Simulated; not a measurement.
in.yaml

```yaml
crystal:
  periodic: [false, false, false]
  atoms:
    - {symbol: S, position_ang: [0.000000, 0.000000, 0.000000]}
    - {symbol: Ga, position_ang: [0.000000, 0.000000, 2.070500]}
basis:
  gaussian: {orbitals: STO-3G}
magnetization: {spin_polarized: true, initial_magnetization: 1}
correlation: {method: ccsdt_q, electrons: all}
scf: {lower_state_search: light}
output: {forces: true}
```

```sh
$ dft run in.yaml --threads 1 --pin off --events-out ev --progress --plain --max-ram 2393MiB
```

The program prints:

```
358 factors; integrals over basis functions are off by at most 3.5e-8 eV
mean field evaluation 1: about -62420.9576 eV, gradient 1.9e1 eV
mean field evaluation 2: about -62420.9664 eV, gradient 1.9e1 eV
mean field evaluation 4: about -62426.5057 eV, gradient 6.0e0 eV
mean field evaluation 8: about -62428.0342 eV, gradient 3.4e-1 eV
mean field evaluation 16: about -62428.2066 eV, gradient 5.6e-1 eV
mean field evaluation 32: about -62428.2511 eV, gradient 1.6e-3 eV
mean field evaluation 64: about -62428.0334 eV, gradient 5.2e-5 eV
mean field evaluation 96: about -62428.2062 eV, gradient 3.2e-1 eV
mean field evaluation 128: about -62420.9576 eV, gradient 1.9e1 eV
mean field evaluation 160: about -62428.2286 eV, gradient 1.8e-1 eV
...
mean field evaluation 1504: about -62425.9530 eV, gradient 3.7e-1 eV
mean field evaluation 1536: about -62425.9368 eV, gradient 1.4e-2 eV
mean field evaluation 1568: about -62425.4402 eV, gradient 1.1e0 eV
mean field evaluation 1600: about -62425.4782 eV, gradient 4.9e-2 eV
mean field evaluation 1632: about -62425.3024 eV, gradient 5.7e-3 eV
mean field evaluation 1664: about -62426.0063 eV, gradient 1.5e-1 eV
mean field evaluation 1696: about -62425.1145 eV, gradient 2.4e-1 eV
mean field evaluation 1728: about -62425.1066 eV, gradient 6.8e-4 eV
mean field evaluation 1760: about -62426.4651 eV, gradient 6.5e-4 eV
mean field evaluation 1792: about -62425.7559 eV, gradient 7.7e-4 eV
mean field -62428.35520116 eV, -2294.1997381836 hartree, gradient 2.1e-6 eV, S^2 1.379409; 55 other end points of the search recorded, 0 dependent functions left out
determinant -62428.35520116 eV, -2294.1997381836 hartree, with singles and doubles -62430.94440721 eV, -2294.2948897510 hartree
determinant -62428.34444697 eV, -2294.1993429746 hartree, with singles and doubles -62430.92314690 eV, -2294.2941084490 hartree
determinant -62428.31733345 eV, -2294.1983465711 hartree, with singles and doubles -62430.92339683 eV, -2294.2941176337 hartree
determinant -62428.30301291 eV, -2294.1978203010 hartree, with singles and doubles -62430.92706696 eV, -2294.2942525086 hartree
determinant -62428.25112529 eV, -2294.1959134658 hartree, with singles and doubles -62430.93322054 eV, -2294.2944786483 hartree
determinant -62428.22982864 eV, -2294.1951308286 hartree, with singles and doubles -62430.91140675 eV, -2294.2936770063 hartree
determinant -62428.19338002 eV, -2294.1937913665 hartree, with singles and doubles -62430.90719992 eV, -2294.2935224084 hartree
determinant -62428.03342589 eV, -2294.1879131605 hartree, with singles and doubles -62430.90388103 eV, -2294.2934004413 hartree
determinant -62427.94421938 eV, -2294.1846348818 hartree, with singles and doubles -62430.89264980 eV, -2294.2929877012 hartree
determinant -62426.59788535 eV, -2294.1351580187 hartree, with singles and doubles -62427.88500469 eV, -2294.1824587819 hartree
determinant -62426.58005003 eV, -2294.1345025827 hartree, with singles and doubles -62427.87978468 eV, -2294.1822669501 hartree
determinant -62426.49097465 eV, -2294.1312291229 hartree, with singles and doubles -62427.84950523 eV, -2294.1811542010 hartree
determinant -62426.46511370 eV, -2294.1302787508 hartree, with singles and doubles -62427.78865764 eV, -2294.1789180932 hartree
determinant -62426.42677295 eV, -2294.1288697541 hartree, with singles and doubles -62427.77984851 eV, -2294.1785943638 hartree
determinant -62426.24759815 eV, -2294.1222852016 hartree, with singles and doubles -62427.91122261 eV, -2294.1834222729 hartree
determinant -62426.19810924 eV, -2294.1204665177 hartree, with singles and doubles -62427.38320853 eV, -2294.1640181135 hartree
determinant -62426.17578859 eV, -2294.1196462491 hartree, with singles and doubles -62427.36902237 eV, -2294.1634967818 hartree
determinant -62426.12543876 eV, -2294.1177959268 hartree, with singles and doubles -62427.25861170 eV, -2294.1594392644 hartree
determinant -62426.12117682 eV, -2294.1176393033 hartree, with singles and doubles -62427.26854335 eV, -2294.1598042457 hartree
determinant -62426.03053921 eV, -2294.1143084327 hartree, with singles and doubles -62427.18248793 eV, -2294.1566417675 hartree
determinant -62426.01043305 eV, -2294.1135695450 hartree, with singles and doubles -62427.24040991 eV, -2294.1587703609 hartree
determinant -62425.99559424 eV, -2294.1130242288 hartree, with singles and doubles -62427.15906006 eV, -2294.1557808090 hartree
determinant -62425.94105819 eV, -2294.1110200657 hartree, with singles and doubles -62427.13358620 eV, -2294.1548446620 hartree
determinant -62425.93683116 eV, -2294.1108647255 hartree, with singles and doubles -62427.11593524 eV, -2294.1541960010 hartree
determinant -62425.88880584 eV, -2294.1090998273 hartree, with singles and doubles -62427.10258863 eV, -2294.1537055222 hartree
determinant -62425.84682910 eV, -2294.1075572106 hartree, with singles and doubles -62427.04130843 eV, -2294.1514535163 hartree
determinant -62425.79978868 eV, -2294.1058285070 hartree, with singles and doubles -62426.94934310 eV, -2294.1480738527 hartree
determinant -62425.75659802 eV, -2294.1042412797 hartree, with singles and doubles -62426.90921855 eV, -2294.1465993028 hartree
determinant -62425.75590719 eV, -2294.1042158921 hartree, with singles and doubles -62426.92174156 eV, -2294.1470595148 hartree
determinant -62425.72848642 eV, -2294.1032081975 hartree, with singles and doubles -62426.90766145 eV, -2294.1465420805 hartree
determinant -62425.48753776 eV, -2294.0943534975 hartree, with singles and doubles -62427.51458510 eV, -2294.1688461131 hartree
determinant -62425.47872786 eV, -2294.0940297396 hartree, with singles and doubles -62427.49861303 eV, -2294.1682591506 hartree
determinant -62425.31338917 eV, -2294.0879536547 hartree, with singles and doubles -62427.43702527 eV, -2294.1659958421 hartree
determinant -62425.30237075 eV, -2294.0875487353 hartree, with singles and doubles -62427.38542543 eV, -2294.1640995827 hartree
determinant -62425.19300773 eV, -2294.0835297184 hartree, with singles and doubles -62427.23845529 eV, -2294.1586985299 hartree
determinant -62425.10661490 eV, -2294.0803548406 hartree, with singles and doubles -62427.15581905 eV, -2294.1556617041 hartree
determinant -62425.06929899 eV, -2294.0789835063 hartree, with singles and doubles -62427.42673675 eV, -2294.1656177460 hartree
determinant -62425.00663885 eV, -2294.0766807884 hartree, with singles and doubles -62427.10125641 eV, -2294.1536565639 hartree
determinant -62428.35520116 eV, -2294.1997381836 hartree, with singles and doubles -62430.96891500 eV, -2294.2957903956 hartree
determinant -62428.34444697 eV, -2294.1993429746 hartree, with singles and doubles -62430.94986874 eV, -2294.2950904584 hartree
determinant -62428.31733345 eV, -2294.1983465711 hartree, with singles and doubles -62430.93086955 eV, -2294.2943922510 hartree
determinant -62428.30301291 eV, -2294.1978203010 hartree, with singles and doubles -62430.93450640 eV, -2294.2945259029 hartree
determinant -62428.25112529 eV, -2294.1959134658 hartree, with singles and doubles -62430.95475227 eV, -2294.2952699249 hartree
determinant -62428.22982864 eV, -2294.1951308286 hartree, with singles and doubles -62430.93703443 eV, -2294.2946188062 hartree
determinant -62428.19338002 eV, -2294.1937913665 hartree, with singles and doubles -62430.91337609 eV, -2294.2937493782 hartree
determinant -62428.03342589 eV, -2294.1879131605 hartree, with singles and doubles -62430.90891828 eV, -2294.2935855569 hartree
determinant -62427.94421938 eV, -2294.1846348818 hartree, with singles and doubles -62430.89498640 eV, -2294.2930735699 hartree
reference -62428.03342589 eV, -2294.1879131605 hartree; 24, 23 occupied and 3, 4 virtual orbitals, 358 factors
Error: the run needs more than the 2.33 GiB of memory given, because the steps of its equations don't fit beside its arrays
refused for memory
```

The run gave no result to rely on (out of memory).

Ran on 1 thread of Arm Neoverse N1, shared host: 2 min wall, 2.6 GiB peak host memory.
